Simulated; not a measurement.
The input, for the program:

```yaml
crystal:
  periodic: [false, false, false]
  atoms:
    - {symbol: Ge, position_ang: [0.000000, 0.000000, 1.545900]}
    - {symbol: O, position_ang: [0.000000, 0.000000, -0.127100]}
    - {symbol: O, position_ang: [0.000000, 0.000000, -1.418800]}
basis:
  gaussian: {orbitals: def2-mTZVP}
correlation: {method: fic_mrcisd_q, electrons: outside_noble_gas, active_space: {window: {electrons: 0, orbitals: 1}}}
```

```sh
$ dft run in.yaml --threads 1 --pin off --events-out ev --progress --plain --max-ram 2393MiB
```

(1) How does this run end?

Results:

(1) Converged. The settings were drawn as a stress test.
```
760 factors; integrals over basis functions are off by at most 1.2e-3 eV
mean field evaluation 1: about -60538.8026 eV, gradient 4.2e1 eV
mean field evaluation 2: about -60538.8179 eV, gradient 4.2e1 eV
mean field evaluation 4: about -60543.7586 eV, gradient 7.4e0 eV
mean field evaluation 8: about -60543.9766 eV, gradient 6.7e-1 eV
mean field evaluation 16: about -60543.9794 eV, gradient 5.9e-6 eV
mean field -60543.97937531 eV, -2224.9502038594 hartree, gradient 5.9e-6 eV, S^2 0.000000; 0 other end points of the search recorded, 0 dependent functions left out; unrestricted orbitals would lower it
reference -60543.97937531 eV, -2224.9502038594 hartree; 24, 24 occupied and 60, 60 virtual orbitals, 760 factors
state -60543.97937531 eV, -2224.9502038594 hartree
contracted CI cycle   1: correlation 0.00000000 eV, 0.0000000000 hartree, residual 3.85e1 eV
contracted CI cycle   2: correlation -11.42301447 eV, -0.4197880389 hartree, residual 7.51e0 eV
contracted CI cycle   3: correlation -12.07561285 eV, -0.4437705872 hartree, residual 2.23e0 eV
contracted CI cycle   4: correlation -12.13482706 eV, -0.4459466691 hartree, residual 7.25e-1 eV
contracted CI cycle   5: correlation -12.14303077 eV, -0.4462481499 hartree, residual 2.57e-1 eV
contracted CI cycle   6: correlation -12.14400084 eV, -0.4462837993 hartree, residual 9.79e-2 eV
contracted CI cycle   7: correlation -12.14414364 eV, -0.4462890471 hartree, residual 3.21e-2 eV
contracted CI cycle   8: correlation -12.14415705 eV, -0.4462895399 hartree, residual 9.96e-3 eV
contracted CI cycle   9: correlation -12.14415827 eV, -0.4462895847 hartree, residual 2.76e-3 eV
contracted CI cycle  10: correlation -12.14415837 eV, -0.4462895884 hartree, residual 8.55e-4 eV
contracted CI cycle  11: correlation -12.14415838 eV, -0.4462895888 hartree, residual 3.12e-4 eV
state -60543.97937531 eV, -2224.9502038594 hartree; corrected -60557.95787621 eV, -2225.4639042926 hartree
WARN: a failure stopped the search among other active orbitals (see `irrep_search_failure`), so a lower minimum may lie there
WARN: 1 active orbitals are nearly empty or full. The corrections depend on them more than the energy does, and are more stable in an active space without them
Total energy: -60557.95787621 eV, -2225.4639042926 hartree
```

Run time: the run behind this (3 atoms in its input) took 4.4 s of wall time on one thread of Arm Neoverse V2. The host was shared, so the time is rough. The program was a development build.
